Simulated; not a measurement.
Input file:

```yaml
crystal:
  periodic: [false, false, false]
  atoms:
    - {symbol: F, position_ang: [0.000000, -1.068183, 1.360686]}
    - {symbol: Ge, position_ang: [0.000000, 0.397053, 0.388067]}
    - {symbol: Si, position_ang: [0.000000, -0.304362, -1.924126]}
basis:
  gaussian: {orbitals: cc-pVDZ}
total_charge: 1
magnetization: {spin_polarized: false, initial_magnetization: 4}
correlation: {method: sc_nevpt2, electrons: outside_noble_gas, active_space: {window: {electrons: 4, orbitals: 5}}}
output: {forces: true}
```

```sh
$ dft run in.yaml --threads 1 --pin off --events-out ev --progress --plain --max-ram 2393MiB
```

The program prints:

```
645 factors; integrals over basis functions are off by at most 6.8e-4 eV
mean field evaluation 1: about -67021.7481 eV, gradient 5.7e1 eV
mean field evaluation 2: about -67021.7579 eV, gradient 5.7e1 eV
mean field evaluation 4: about -67028.2872 eV, gradient 2.3e1 eV
mean field evaluation 8: about -67030.1214 eV, gradient 5.1e-1 eV
mean field evaluation 16: about -67030.1721 eV, gradient 1.6e-6 eV
mean field evaluation 32: about -67027.5215 eV, gradient 9.8e-5 eV
mean field evaluation 64: about -67027.7596 eV, gradient 7.8e0 eV
mean field evaluation 96: about -67027.5215 eV, gradient 2.3e-4 eV
mean field evaluation 128: about -67028.2726 eV, gradient 2.3e1 eV
mean field -67030.17205438 eV, -2463.3133883158 hartree, gradient 4.4e-6 eV, S^2 6.000000; 11 other end points of the search recorded, 0 dependent functions left out
reference -67030.17205438 eV, -2463.3133883158 hartree; 29, 25 occupied and 30, 34 virtual orbitals, 645 factors
state -67030.17205438 eV, -2463.3133883158 hartree
state -67030.17205438 eV, -2463.3133883158 hartree; corrected -67037.90886191 eV, -2463.5977107486 hartree
WARN: 1 active orbitals are nearly empty or full. The corrections depend on them more than the energy does, and are more stable in an active space without them
the calculation of the forces begins
Error: an active orbital is full or empty, and SC-NEVPT2 has no forces then: leave it out of the active space
```

The run gave no result to rely on (stopped by an error).

Ran on 1 thread of Arm Neoverse V2, shared host: 20 s wall, 0.26 GiB peak host memory.
